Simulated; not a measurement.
Reaction (SMILES): [CH2]COC -> [CH](OC)C

Wanted: isomerisation energy (electronic), in kcal/mol. Set-up: no spin-orbit coupling; frozen cores in correlated levels; UHF or UKS for open shells; LANL2DZ all-electron up to Ne; non-relativistic; dispersion terms only where a functional's name holds one. Basis-set limits of correlation are two-point, X^-3; Hartree-Fock from the larger set. [CCSD(T)-MP2]/basis is that difference in the basis named. First-principles rows: single points at B3LYP-D3(BJ) geometries.

```json
[
 {"species": "[CH2]COC", "coefficient": "-1", "E at B3LYP/LANL2DZ, Eh": "-193.64310", "E at B3LYP/def2-TZVPD, Eh": "-193.75505"},
 {"species": "C[CH]OC", "coefficient": "+1", "E at B3LYP/LANL2DZ, Eh": "-193.65791", "E at B3LYP/def2-TZVPD, Eh": "-193.77003"}
]
```

Coupled cluster is a level with limits of its own, used here on species with T1 under 0.025 (0.045 for open shells) and stable references: RI-MP2/CBS(cc-pVTZ,cc-pVQZ)+[CCSD(T)-MP2]/cc-pVDZ. Value to compare with, RI-MP2/CBS(cc-pVTZ,cc-pVQZ)+[CCSD(T)-MP2]/cc-pVDZ: -8.0 kcal/mol. 1 Eh = 627.5095 kcal/mol.

Compute it at each level from the table, and compare with RI-MP2/CBS(cc-pVTZ,cc-pVQZ)+[CCSD(T)-MP2]/cc-pVDZ.


- B3LYP/LANL2DZ: the sum of coefficient times E is -0.01481 Eh, or -9.29 kcal/mol. Result: -9.3 kcal/mol. Its difference against RI-MP2/CBS(cc-pVTZ,cc-pVQZ)+[CCSD(T)-MP2]/cc-pVDZ is -1.3 kcal/mol.
- B3LYP/def2-TZVPD: the sum of coefficient times E is -0.01498 Eh, or -9.40 kcal/mol. Result: -9.4 kcal/mol. Its difference against RI-MP2/CBS(cc-pVTZ,cc-pVQZ)+[CCSD(T)-MP2]/cc-pVDZ is -1.4 kcal/mol.
